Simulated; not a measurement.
Reactions of C8H18, SMILES `CCCC(C)(C)CC`.

Isolated molecules relaxed with PBE0-D4/def2-TZVP; ΔE leaves out vibrations. CBS: MP2 limit from def2 TZ/QZ plus the TZ coupled-cluster correction, frozen cores. One conformer a species, not always the lowest.

Order these by ΔE at CCSD(T)/CBS, lowest first. (An estimate is asked.)
A. `CCCC(C)(C)CC` + `CCO` → `CCOCC` + `CCCC(C)C`
B. `CCCC(C)(C)CC` + `NCF` → `CCNCF` + `CCC(C)(C)C`
C. `CCCC(C)(C)CC` + `COC#N` → `CCOC#N` + `CCCC(C)CC`

C (-2.4 kcal/mol), B (+5.7 kcal/mol), A (+9.1 kcal/mol).

Largest T1 diagnostic: 0.014, for `COC#N`.

Wall-clock times of runs on species here: PBE0-D4/def2-TZVP vibrational analysis (6 runs), 31 s to 2.1 min each. They ran on 2 to 4 threads of various AMD EPYC, Arm Neoverse and Intel Xeon processors (where recorded). Some shared hosts; development build.
